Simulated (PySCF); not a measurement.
# C₅H₇F: spin-spin couplings at several levels of theory, part 4 of 4

PySCF 2.14.0. Atoms count from 0.

## Step 11: Spin-spin couplings: B3LYP/def2-TZVP

Job settings and geometry (Å):

```
{"job": {"kind": "j", "xc": "B3LYP", "basis": "def2-TZVP"}, "charge": 0, "multiplicity": 1}
F      3.003416     1.026755     0.366667
C      1.698030     0.754289     0.335089
C      1.220591    -0.344260    -0.244721
C     -0.208848    -0.728686    -0.339977
C     -1.284111     0.284392    -0.654235
C     -1.217734    -0.326756     0.705962
H      1.101254     1.526655     0.831286
H      1.953892    -1.018809    -0.696881
H     -0.358995    -1.718545    -0.778974
H     -0.957329     1.321377    -0.773903
H     -2.095503    -0.012381    -1.324443
H     -1.980445    -1.057119     0.988960
H     -0.856332     0.285387     1.537182
```

Level: B3LYP/def2-TZVP indirect spin-spin coupling, non-relativistic, gas phase.

Log:

```text
coarse grid: 10856 points
cycle   1  E = -294.5867289692  dE =  7.595e-01  |g| = 5.502e-01  |ddm| = 2.713e+00
cycle   2  E = -294.5317284416  dE =  5.500e-02  |g| = 7.741e-01  |ddm| = 1.309e+00
cycle   3  E = -294.6469716269  dE = -1.152e-01  |g| = 8.952e-02  |ddm| = 7.807e-01
cycle   4  E = -294.6484033126  dE = -1.432e-03  |g| = 4.871e-02  |ddm| = 1.153e-01
cycle   5  E = -294.6489267889  dE = -5.235e-04  |g| = 1.423e-02  |ddm| = 4.672e-02
cycle   6  E = -294.6489654689  dE = -3.868e-05  |g| = 4.796e-03  |ddm| = 1.543e-02
cycle   7  E = -294.6489703153  dE = -4.846e-06  |g| = 7.782e-04  |ddm| = 4.950e-03
final grid: 105248 points
cycle   8  E = -294.6438056630  dE = -6.322e-05  |g| = 6.629e-03  |ddm| = 9.825e-02
cycle   9  E = -294.6437970860  dE =  8.577e-06  |g| = 9.237e-03  |ddm| = 1.350e-02
cycle  10  E = -294.6438152342  dE = -1.815e-05  |g| = 1.155e-03  |ddm| = 8.673e-03
cycle  11  E = -294.6438154375  dE = -2.034e-07  |g| = 4.277e-04  |ddm| = 1.826e-03
cycle  12  E = -294.6438154720  dE = -3.446e-08  |g| = 1.431e-04  |ddm| = 4.038e-04
cycle  13  E = -294.6438154768  dE = -4.810e-09  |g| = 4.126e-05  |ddm| = 1.408e-04
cycle  14  E = -294.6438154772  dE = -3.728e-10  |g| = 1.039e-05  |ddm| = 3.351e-05
converged SCF energy = -294.6438154772

Indirect spin-spin couplings (Hz)
  i      j    bonds     total        FC       PSO       DSO        SD
  0 F    1 C    1   -358.614  -348.672    -8.400     0.689    -2.231
  0 F    2 C    2     11.784    20.293   -21.013    -0.265    12.768
  0 F    3 C    3      8.517    11.572    -2.946    -0.295     0.186
  0 F    4 C    4      1.940     2.536     0.545    -0.216    -0.924
  0 F    5 C    4      1.171     1.728     0.434    -0.218    -0.772
  0 F    6 H    2     86.720    84.512     6.213    -1.659    -2.346
  0 F    7 H    3     19.066    23.670    -3.659    -0.184    -0.760
  0 F    8 H    4      0.961     2.119     0.292    -1.246    -0.204
  0 F    9 H    5     -0.688    -0.101    -0.147    -0.445     0.005
  0 F   12 H    5     -1.016    -0.150    -0.324    -0.485    -0.057
  1 C    2 C    1     96.043   104.204    -8.397     0.236         -
  1 C    3 C    2      5.317     5.381    -0.070     0.006         -
  1 C    4 C    3      2.818     2.770     0.033     0.015         -
  1 C    5 C    3      3.602     3.570     0.010     0.022         -
  1 C    6 H    1    189.660   188.635    -0.072     1.097         -
  1 C    7 H    2     -8.291    -6.614    -1.383    -0.294         -
  1 C    8 H    3      9.292     9.302     0.411    -0.422         -
  1 C    9 H    4     -0.277    -0.324    -0.260     0.307         -
  2 C    3 C    1     62.104    63.373    -1.526     0.257         -
  2 C    4 C    2     -2.668    -2.438    -0.221    -0.009         -
  2 C    5 C    2     -2.509    -2.314    -0.184    -0.011         -
  2 C    6 H    2     12.322    13.613    -0.860    -0.431         -
  2 C    7 H    1    154.296   152.659     0.699     0.938         -
  2 C    8 H    2     -0.525    -0.236    -0.171    -0.118         -
  2 C    9 H    3      5.265     5.352    -0.169     0.081         -
  2 C   10 H    3      2.546     2.668     0.241    -0.363         -
  2 C   11 H    3      2.521     2.647     0.241    -0.367         -
  2 C   12 H    3      5.033     5.172    -0.199     0.060         -
  3 C    4 C    1     11.867    12.590    -0.924     0.201         -
  3 C    5 C    1     12.369    13.120    -0.953     0.202         -
  3 C    6 H    3      2.945     2.870     0.068     0.007         -
  3 C    7 H    2      4.445     4.644    -0.050    -0.149         -
  3 C    8 H    1    161.722   159.713     0.984     1.024         -
  3 C    9 H    2     -2.447    -2.552     0.329    -0.224         -
  3 C   10 H    2     -1.268    -1.323     0.329    -0.274         -
  3 C   11 H    2     -1.261    -1.313     0.321    -0.270         -
  3 C   12 H    2     -2.478    -2.579     0.332    -0.231         -
  4 C    5 C    1     11.945    12.997    -1.223     0.171         -
  4 C    6 H    4     -1.212    -1.233    -0.124     0.145         -
  4 C    7 H    3      2.058     2.176     0.261    -0.379         -
  4 C    8 H    2     -1.700    -1.758     0.335    -0.277         -
  4 C    9 H    1    161.820   160.020     0.963     0.836         -
  4 C   10 H    1    161.292   159.495     1.011     0.786         -
  4 C   11 H    2     -2.512    -2.499     0.353    -0.365         -
  4 C   12 H    2     -1.243    -1.209     0.302    -0.336         -
  5 C    6 H    4     -0.737    -0.787    -0.149     0.199         -
  5 C    7 H    3      3.135     3.262     0.287    -0.413         -
  5 C    8 H    2     -1.658    -1.708     0.329    -0.280         -
  5 C    9 H    2     -1.257    -1.231     0.308    -0.334         -
  5 C   10 H    2     -2.433    -2.422     0.354    -0.366         -
  5 C   11 H    1    161.423   159.603     1.028     0.791         -
  5 C   12 H    1    161.048   159.206     0.998     0.845         -
  6 H    7 H    3     10.269    11.381     2.035    -3.146         -
  6 H    8 H    4     -0.751    -0.411     1.429    -1.769         -
  6 H    9 H    5      0.439     0.062    -1.510     1.888         -
  6 H   10 H    5     -0.324    -0.111     0.843    -1.057         -
  6 H   11 H    5     -0.334    -0.139     0.778    -0.973         -
  6 H   12 H    5      0.389    -0.083    -1.939     2.410         -
  7 H    8 H    3      7.549     7.433    -0.078     0.194         -
  7 H    9 H    4     -0.412    -0.100     1.001    -1.313         -
  7 H   10 H    4     -0.273    -0.008     1.083    -1.347         -
  7 H   12 H    4     -0.546    -0.188     1.126    -1.484         -
  8 H    9 H    3      4.302     4.817     2.150    -2.665         -
  8 H   10 H    3      8.033     7.993     0.217    -0.177         -
  8 H   11 H    3      8.176     8.134     0.205    -0.163         -
  8 H   12 H    3      4.541     5.057     2.152    -2.667         -
  9 H   10 H    2     -3.892    -3.668     2.622    -2.846         -
  9 H   11 H    3      5.870     6.428     2.185    -2.743         -
  9 H   12 H    3      8.783     8.769     0.274    -0.260         -
 10 H   11 H    3      9.049     9.078     0.432    -0.461         -
 10 H   12 H    3      5.654     6.210     2.169    -2.725         -
 11 H   12 H    2     -4.212    -4.003     2.605    -2.813         -
```

Wall time 38 s (1 thread of Arm Neoverse V1, shared host); peak memory 0.9 GiB.

This basis has no tight s functions, so the Fermi-contact terms are rough.

This run: J(F0,C1) -358.6 Hz, J(C1,H6) 189.7 Hz, J(C3,H8) 161.7 Hz (means over like pairs).

## Step 12: Comparing the runs: spin-spin couplings

Couplings (Hz), each a mean over the pairs like the one named, with basis size and wall time:

| run | F0–C1 | C1–H6 | C4–H10 | C3–H8 | C4–H9 | C2–H7 | C1–C2 | functions | time |
| --- | --- | --- | --- | --- | --- | --- | --- | --- | --- |
| LDA/pcJ-1 | -340.7 | 152.4 | 132.5 | 131.6 | 131.7 | 123.8 | 74.8 | 232 | 21 s |
| PBE/pcJ-1 | -354.5 | 179.5 | 155.8 | 155.2 | 155.4 | 147.0 | 87.6 | 232 | 30 s |
| KT2/pcJ-1 | -361.3 | 192.9 | 166.7 | 166.6 | 166.3 | 156.7 | 74.5 | 232 | 31 s |
| PBE0/pcJ-1 | -328.8 | 187.3 | 160.5 | 159.9 | 159.6 | 153.0 | 93.8 | 232 | 38 s |
| B97-2/pcJ-1 | -313.7 | 179.9 | 153.6 | 152.2 | 152.9 | 146.0 | 92.0 | 232 | 38 s |
| CAM-B3LYP/pcJ-1 | -318.4 | 195.4 | 166.7 | 165.4 | 165.8 | 158.8 | 95.1 | 232 | 55 s |
| BHandHLYP/pcJ-1 | -303.5 | 214.7 | 180.6 | 179.6 | 179.6 | 175.2 | 110.8 | 232 | 43 s |
| B3LYP/pcJ-0 | -421.6 | 176.1 | 146.2 | 146.2 | 146.4 | 144.0 | 71.2 | 99 | 11 s |
| B3LYP/def2-TZVP | -358.6 | 189.7 | 161.4 | 161.7 | 161.4 | 154.3 | 96.0 | 228 | 38 s |

## Step 13: Summary of results

What follows sums up all 4 parts.

| quantity | value |
| --- | --- |
| largest coupling of the table (LDA/pcJ-1) | 1J(F,C) F0–C1, -340.7 Hz |
| range of J(F0,C1), mean over like pairs | -421.6 to -303.5 Hz |
| property runs in this session | 10, of which 0 failed and 1 gave unsound results |

In words: Single values in the summary come from the first sound run of each kind (LDA/pcJ-1), which need not be the best level. Of the pairs tabulated at LDA/pcJ-1, F0–C1 couples most strongly (-340.7 Hz; Fermi contact -333.5 Hz). Couplings across rotatable bonds belong to this one conformer; where others are populated, the observed values are averages. The coupling F0–C1, as a mean over pairs of its kind, runs from -421.6 Hz (B3LYP/pcJ-0) to -303.5 Hz (BHandHLYP/pcJ-1). Couplings from bases without tight functions are rough.
